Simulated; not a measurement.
Hematite (α-Fe2O3) was calculated with PBEsol-D3(BJ) (plane waves, PAW).

The run printed, among other lines:

```
WARN where an SCF of this run starts from atoms to list the orders of its open shells, Fe (sites 0, 2, from 0) starts with 4.00 μB on its 3d shell, in the …
WARN where an SCF of this run starts from atoms to list the orders of its open shells, Fe (sites 1, 3, from 0) starts with -4.00 μB on its 3d shell, in the …
Crystal: 10 atoms, lattice volume = 93.987 Å³
Basis set: ecut = 520 eV, 2537 PW (Γ), exchange–correlation on 80×80×80 points (8 copies of the dense FFT grid, shifted against one another)
Bands: 72, of which v1, the nominal top of the filled ones, is band 50 counted from 1 (49 counted from 0)
Symmetry: 6 space group operations
Space group: R-3 (ITA 148), of the structure as read, at distance tolerance 4.5e-5 Å
k-points: 90 of 512
Initial density: superposition of atomic densities (chi_scale 0.1, normalization cell, long waves kept (reshape's long-wave potential 0.00 eV rms))
Functional: x = pbesol(κ = 0.804, μ = 0.12345679012345678), c = pbesol(β = 0.046)
spin=Collinear: Resta preconditioning applied to the charge; magnetization (m = ρ↑ − ρ↓) channel mixes plain (no charge-response kernel on spin).
SCF 1 converged in 14 iterations: F = -21159.813407 eV  dr2 = 6.71e-11
SCF converged after 14 iterations
Magnetization: 0.0000 μB (50.0000 up, 50.0000 down)
Free energy (F): -21159.813407 eV
Internal energy: -21159.813407 eV  (E = F + TS)
E sigma→0 (E₀):  -21159.813407 eV
Fermi energy:    12.722134 eV
--- Forces (eV/Å), atoms counted from 1 ---
  atom   1  Fe    -0.00122821     0.00000000    -0.00038988
  atom   2  Fe    -0.00124879     0.00000000    -0.00039641
  atom   3  Fe     0.00122821    -0.00000000     0.00038988
  atom   4  Fe     0.00124879    -0.00000000     0.00039641
  atom   5  O      0.00006418     0.00124480     0.00007996
  atom   6  O      0.00041613    -0.00057322    -0.00102874
  atom   7  O     -0.00006418    -0.00124480    -0.00007996
  atom   8  O      0.00023621     0.00067159    -0.00102627
  atom   9  O     -0.00041613     0.00057322     0.00102874
  atom  10  O     -0.00023621    -0.00067159     0.00102627
--- Stress (GPa, compression-positive) ---
       -0.003199       0.000000       0.004777
       -0.000000      -0.018248       0.000000
        0.004777      -0.000000      -0.016732
  P = ⅓ Tr σ = -0.0127 GPa (-0.127 kbar)
```

Problem. Write an input file that could have produced this run (the log leaves some choices open).

Solution. This is not unique; one that fits is 
Input:
```yaml
crystal:
  lattice:
    - [4.741078176, -2.4485325789, 0.02182013]
    - [4.741078176, 2.4485325789, 0.02182013]
    - [3.4579284129, 0.0, 4.0640301759]
  atoms:
    - { symbol: Fe, position: [0.8545923706, 0.8545923706, 0.8545923706], spin: 5.0 }
    - { symbol: Fe, position: [0.3545921043, 0.3545921043, 0.3545921043], spin: -5.0 }
    - { symbol: Fe, position: [0.1454076294, 0.1454076294, 0.1454076294], spin: 5.0 }
    - { symbol: Fe, position: [0.6454078957, 0.6454078957, 0.6454078957], spin: -5.0 }
    - { symbol: O, position: [0.4406148947, 0.0593850459, 0.7499989451], spin: 0.0 }
    - { symbol: O, position: [0.0593850459, 0.7499989451, 0.4406148947], spin: 0.0 }
    - { symbol: O, position: [0.5593851053, 0.9406149541, 0.2500010549], spin: 0.0 }
    - { symbol: O, position: [0.2500010549, 0.5593851053, 0.9406149541], spin: 0.0 }
    - { symbol: O, position: [0.9406149541, 0.2500010549, 0.5593851053], spin: 0.0 }
    - { symbol: O, position: [0.7499989451, 0.4406148947, 0.0593850459], spin: 0.0 }
basis:
  ecutwfc: 520
  ecutrho_ratio: 4
  xc_grid: 2
kpoints:
  mp_grid: { grid: [8, 8, 8] }
  band_path:
    path:
      - [0.0, 0.0, 0.0]
      - [-0.083333, -0.083333, -0.083333]
      - [-0.166667, -0.166667, -0.166667]
      - [-0.25, -0.25, -0.25]
      - [-0.333333, -0.333333, -0.333333]
      - [-0.416667, -0.416667, -0.416667]
      - [-0.5, -0.5, -0.5]
      - [-0.5, -0.455287, -0.544713]
      - [-0.5, -0.410573, -0.589427]
      - [-0.5, -0.36586, -0.63414]
      - [-0.5, -0.321147, -0.678853]
      - [-0.5, -0.276434, -0.723566]
      - [-0.5, -0.23172, -0.76828]
      - [-0.23172, 0.23172, -0.5]
      - [-0.185376, 0.185376, -0.5]
      - [-0.139032, 0.139032, -0.5]
      - [-0.092688, 0.092688, -0.5]
      - [-0.046344, 0.046344, -0.5]
      - [0.0, 0.0, -0.5]
      - [0.0, 0.0, -0.428571]
      - [0.0, 0.0, -0.357143]
      - [0.0, 0.0, -0.285714]
      - [0.0, 0.0, -0.214286]
      - [0.0, 0.0, -0.142857]
      - [0.0, 0.0, -0.071429]
      - [0.0, 0.040651, -0.040651]
      - [0.0, 0.081302, -0.081302]
      - [0.0, 0.121953, -0.121953]
      - [0.0, 0.162605, -0.162605]
      - [0.0, 0.203256, -0.203256]
      - [0.0, 0.243907, -0.243907]
      - [0.0, 0.284558, -0.284558]
      - [0.0, 0.325209, -0.325209]
      - [0.0, 0.36586, -0.36586]
      - [-0.36586, 0.0, -0.63414]
      - [-0.43293, 0.0, -0.56707]
      - [-0.5, 0.0, -0.5]
      - [-0.4375, 0.0, -0.4375]
      - [-0.375, 0.0, -0.375]
      - [-0.3125, 0.0, -0.3125]
      - [-0.25, 0.0, -0.25]
      - [-0.1875, 0.0, -0.1875]
      - [-0.125, 0.0, -0.125]
      - [-0.0625, 0.0, -0.0625]
    npoints: 1
hamiltonian:
  xc: pbesol
  dispersion: d3bj
  pseudopotentials: { kind: paw }
scf:
  occupations: { method: fermi_dirac, width: 0.01 }
  convergence: { dr2_threshold: 0.000000001 }
output:
  forces: true
  stress: true
  eigenvalues: true
  write_bands: true
magnetization:
  spin_polarized: true
```

The PAW data were made under PBE.

Note: without U or exact exchange, gaps and moments of open d shells tend to come out too small.
